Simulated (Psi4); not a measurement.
**SiH2O (oxosilane): wB97X/def2-TZVPP**

Aim: the energy change on altering one bond length of SiH2O (oxosilane) at wB97X/def2-TZVPP, from 2 runs. 

The results are computed with Psi4 1.11.

2 further runs of the same task are left out: 2 set aside as unsound or not needed.

### 1 Starting point

SiH2O: 4 atoms, total charge 0, spin state singlet. SMILES: `O=[SiH2]`. The shape is that of a PBE0-D4/def2-TZVP optimisation.

Bond lengths: O1–Si2 1.516 Å, Si2–H3 1.485 Å, Si2–H4 1.486 Å. Angles: O1–Si2–H3 124.0°, O1–Si2–H4 124.0°, H3–Si2–H4 111.9°.

### 2 The energy at wB97X/def2-TZVPP

calc.inp

```
memory 2200 mb

molecule molecule1 {
  O     -0.53517044     0.78140175     2.77695254
  Si    -0.01266117     0.01851932     0.06595144
  H      0.83129052    -2.54357136    -0.71091497
  H     -0.28345892     1.74365030    -2.13217799
  units bohr
  symmetry c1
  no_reorient
  no_com
}

set globals {
  basis def2-TZVPP
  puream true
  e_convergence 1e-09
  d_convergence 1e-08
  scf_type pk
  dft_radial_points 99
  dft_spherical_points 590
}

E = energy('wb97x')
print_variables()
```

Command:

```console
$ psi4 -i calc.inp -o calc.out -n 1
```

calc.out:

```text
[...]
  Running in c1 symmetry.
[...]
  Nuclear repulsion =   52.484790023665980
[...]
  Multiplicity = 1
[...]
  Nalpha       = 12
  Nbeta        = 12
[...]
    Number of basis functions: 101
[...]
   @RKS iter   1:  -365.68377894156720   -4.95468e-01   7.87675e-03 ADIIS/DIIS
[...]
   @RKS iter  11:  -365.91867428064234   -2.76259e-11   6.78710e-09 DIIS
[...]
    Orbital Energies [Eh]
    ---------------------
    Doubly Occupied:
       1A    -66.158048     2A    -19.157091     3A     -5.419493
       4A     -3.780677     5A     -3.772330     6A     -3.771022
       7A     -1.050125     8A     -0.644499     9A     -0.507316
      10A     -0.461187    11A     -0.425709    12A     -0.393398
[...]
  @RKS Final Energy:  -365.91867428064234
   => Energetics <=
    Nuclear Repulsion Energy =             52.4847900236659797
    One-Electron Energy =                -610.5823425033186140
    Two-Electron Energy =                 214.5728745562572897
    DFT Exchange-Correlation Energy =     -22.3939963572469516
    Empirical Dispersion Energy =           0.0000000000000000
    VV10 Nonlocal Energy =                  0.0000000000000000
    Total Energy =                       -365.9186742806423922
[...]
 Multipole Moments:
 ------------------------------------------------------------------------------------
     Multipole            Electronic (a.u.)      Nuclear  (a.u.)        Total (a.u.)
 ------------------------------------------------------------------------------------
 L = 1.  Multiply by 2.5417464519 to convert [e a0] to [Debye]
 Dipole X            :          4.1871263           -3.9107883            0.2763380
 Dipole Y            :         -6.1140286            5.7105634           -0.4034652
 Dipole Z            :        -21.7293984           20.2958475           -1.4335509
 Magnitude           :                                                    1.5146667
[...]
```

Wall time 10 s (1 thread of Intel Xeon 6975P-C (Granite Rapids), shared host); peak memory 1.1 GiB.

### 3 The distorted shape, same level

input.json

```json
{
 "schema_name": "qcschema_input",
 "schema_version": 1,
 "molecule": {
  "schema_name": "qcschema_molecule",
  "schema_version": 2,
  "symbols": ["O", "Si", "H", "H"],
  "geometry": [-0.31854168, -0.59864634, 4.53538427, 0.20396759, -1.36152878, 1.82438317, 1.04791928, -3.92361946, 1.04751676, -0.28345892, 1.7436503, -2.13217799],
  "molecular_charge": 0,
  "molecular_multiplicity": 1,
  "fix_symmetry": "c1",
  "fix_com": true,
  "fix_orientation": true
 },
 "driver": "energy",
 "model": {
  "method": "wb97x",
  "basis": "def2-TZVPP"
 },
 "keywords": {
  "reference": "rks",
  "puream": true,
  "e_convergence": 1e-09,
  "d_convergence": 1e-08,
  "scf_type": "pk",
  "dft_radial_points": 99,
  "dft_spherical_points": 590
 }
}
```

Command:

```console
$ psi4 --qcschema input.json -n 1 --memory 2200MB
```

stdout:

```text
[...]
  Running in c1 symmetry.
[...]
  Nuclear repulsion =   49.739074108100787
[...]
  Multiplicity = 1
[...]
  Nalpha       = 12
  Nbeta        = 12
[...]
    Number of basis functions: 101
[...]
   @RKS iter   1:  -365.53792990716551   -5.64833e-01   7.97549e-03 DIIS/ADIIS
[...]
   @RKS iter  13:  -365.79000041031287   -1.93268e-12   1.90656e-09 DIIS
[...]
    Orbital Energies [Eh]
    ---------------------
    Doubly Occupied:
       1A    -66.209272     2A    -19.189895     3A     -5.465246
       4A     -3.825417     5A     -3.819891     6A     -3.816315
       7A     -1.078313     8A     -0.637324     9A     -0.495784
      10A     -0.453102    11A     -0.451559    12A     -0.359898
[...]
  @RKS Final Energy:  -365.79000041031287
   => Energetics <=
    Nuclear Repulsion Energy =             49.7390741081007874
    One-Electron Energy =                -604.3872857653169604
    Two-Electron Energy =                 211.1289199535059993
    DFT Exchange-Correlation Energy =     -22.2707087066026794
    Empirical Dispersion Energy =           0.0000000000000000
    VV10 Nonlocal Energy =                  0.0000000000000000
    Total Energy =                       -365.7900004103128708
[...]
 Multipole Moments:
 ------------------------------------------------------------------------------------
     Multipole            Electronic (a.u.)      Nuclear  (a.u.)        Total (a.u.)
 ------------------------------------------------------------------------------------
 L = 1.  Multiply by 2.5417464519 to convert [e a0] to [Debye]
 Dipole X            :         -0.7181878            1.0716732            0.3534853
 Dipole Y            :         25.1414222          -26.0305428           -0.8891206
 Dipole Z            :        -61.5630246           60.7397773           -0.8232473
 Magnitude           :                                                    1.2622295
[...]
```

The result, in JSON:

```text
{
 "driver": "energy",
 "model": {
  "method": "wb97x",
  "basis": "def2-TZVPP"
 },
 "success": true,
 "return_result": -365.79000041031287,
 "properties": {
  "calcinfo_nbasis": 101,
  "calcinfo_nmo": 101,
  "calcinfo_nalpha": 12,
  "calcinfo_nbeta": 12,
  "calcinfo_natom": 4,
  "nuclear_repulsion_energy": 49.73907410810079,
  "return_energy": -365.79000041031287,
  "scf_one_electron_energy": -604.387285765317,
  "scf_two_electron_energy": 211.128919953506,
  "scf_xc_energy": -22.27070870660268,
  "scf_dipole_moment": [0.3534853421383827, -0.8891205519623426, -0.8232472720459612],
  "scf_total_energy": -365.79000041031287,
  "scf_iterations": 13
 }
}
```

Run time: 11 s. Hardware: 1 thread of Intel Xeon 6975P-C (Granite Rapids), shared host; peak memory 1 GiB.

### 4 Results

Level: wB97X/def2-TZVPP.

| quantity | value |
| --- | --- |
| first shape: total energy | -365.91867 Eh |
| first shape: dipole moment | 3.85 D |
| first shape: HOMO energy | -10.70 eV |
| first shape: LUMO energy | -0.05 eV |
| first shape: HOMO–LUMO gap | 10.66 eV |
| distorted shape: total energy | -365.79000 Eh |
| distorted shape: dipole moment | 3.21 D |
| distorted shape: HOMO energy | -9.79 eV |
| distorted shape: LUMO energy | -1.73 eV |
| distorted shape: HOMO–LUMO gap | 8.06 eV |
| energy change with the Si2–H4 bond stretched from 1.486 to 2.674 Å | 3.501 eV |

In words: With the Si2–H4 bond stretched from 1.486 to 2.674 Å the energy rises by 3.50 eV (81 kcal/mol). The first shape isn't relaxed at this level, so the change isn't measured from a minimum. A restricted reference can't describe the breaking bond well at this length.
